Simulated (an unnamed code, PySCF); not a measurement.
This unnamed-code input computes a PBE0/def2-TZVPD energy:

Unnamed-code input:
```yaml
crystal:
  periodic: [false, false, false]
  atoms:
    - {symbol: C, position_ang: [1.26685564, 0.06866209, -0.09502111]}
    - {symbol: C, position_ang: [0.00340786, -0.07066892, 0.38584788]}
    - {symbol: C, position_ang: [-1.26850322, -0.03449626, -0.09152220]}
    - {symbol: H, position_ang: [1.52547013, -0.14430834, -1.14291967]}
    - {symbol: H, position_ang: [2.10459149, 0.36655019, 0.53354538]}
    - {symbol: H, position_ang: [-1.54432028, 0.53520516, -0.99135246]}
    - {symbol: H, position_ang: [-2.09630303, -0.53842847, 0.40489928]}
basis:
  gaussian:
    orbitals: def2-TZVPD
hamiltonian:
  xc: {name: PBE0}
total_charge: -1
magnetization: {spin_polarized: true, initial_magnetization: 1}
output: {forces: true}
```

Q: Write an input for the same energy in PySCF and say what it gives.

A: 
```python
from pyscf import gto, scf, dft

mol = gto.M(
    atom='''
    C     1.26685564    0.06866209   -0.09502111
    C     0.00340786   -0.07066892    0.38584788
    C    -1.26850322   -0.03449626   -0.09152220
    H     1.52547013   -0.14430834   -1.14291967
    H     2.10459149    0.36655019    0.53354538
    H    -1.54432028    0.53520516   -0.99135246
    H    -2.09630303   -0.53842847    0.40489928
    ''',
    basis='def2-tzvpd',
    charge=-1,
    spin=1,
    verbose=4,
)

mf = dft.UKS(mol, xc='pbe0').density_fit(auxbasis='def2-universal-jkfit')
mf.grids.level = 3
mf.conv_tol = 1e-9
mf.max_cycle = 100
mf.max_memory = 1500
mf.kernel()
if not mf.converged:
    mf = mf.newton()
    mf.kernel(mf.make_rdm1())
for _ in range(2):
    mo, _, stable, _ = mf.stability(return_status=True)
    if stable:
        break
    mf.kernel(mf.make_rdm1(mo, mf.mo_occ))
mf.analyze()
```
It gives -116.50865 Eh, and the unnamed code -116.50862 Eh, a difference of 0.03 mEh, from the treatment of integrals and grids. The molecule is the radical anion of allene, in a bent geometry. Its highest occupied level lies above zero, at 0.065 Eh, so the finite basis helps to hold the extra electron, and the energy may shift with more diffuse functions. That the codes agree doesn't show that the anion is bound.
